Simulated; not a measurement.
System: fluorosilane, sum formula SiH3F, charge 0, multiplicity 1. 
Coordinates optimised at B3LYP-D3(BJ)/def2-TZVP:
SMILES: F[SiH3]
```xyz
5

Si    -0.4984     0.0049     0.0640
F      1.0946    -0.0107    -0.1405
H     -0.9841     1.3772    -0.1865
H     -1.0980    -0.9433    -0.8970
H     -0.7911    -0.4059     1.4523
```
Charge 0, spin multiplicity 1.

Quantity: atomisation energy (electronic, to ground-state atoms), in kcal/mol. Cores are frozen in the correlated levels unless marked. UHF or UKS for open shells. Spin-orbit coupling is left out. Non-relativistic unless marked X2C. The coupled-cluster limit lacks core correlation, which all-electron functionals hold. Basis-set limits of correlation are two-point, X^-3; Hartree-Fock from the larger set (for Q and 5 zeta extrapolated as (X+1)exp(-9√X)).

```tsv
level	program	atomisation energy (kcal/mol)
BLYP-D3(BJ)/def2-TZVPD	unnamed code + dftd3	376.6
B3LYP/def2-TZVPD	unnamed code	377.3
BHLYP-D4/def2-TZVPD	unnamed code + dftd4	…
r2SCANh-D4/def2-TZVPD	unnamed code + dftd4	…
CAM-B3LYP-D4/def2-TZVPD	unnamed code + dftd4	382.3
CCSD/def2-QZVPP	unnamed code	…
X2C-CCSD(T)/cc-pVTZ-DK	unnamed code	…
CCSD(T) with core electrons (1s frozen past Ne)/cc-pwCVTZ	unnamed code	373.2
CCSD(T)/CBS(cc-pV(Q+d)Z,cc-pV(5+d)Z)	unnamed code	383.1
```

**Question.** Some entries are withheld; supply them.

**Answer.** 
- BHLYP-D4/def2-TZVPD, atomisation energy (kcal/mol): 372.8
- r2SCANh-D4/def2-TZVPD, atomisation energy (kcal/mol): 376.2
- CCSD/def2-QZVPP, atomisation energy (kcal/mol): 376.3
- X2C-CCSD(T)/cc-pVTZ-DK, atomisation energy (kcal/mol): 368.3
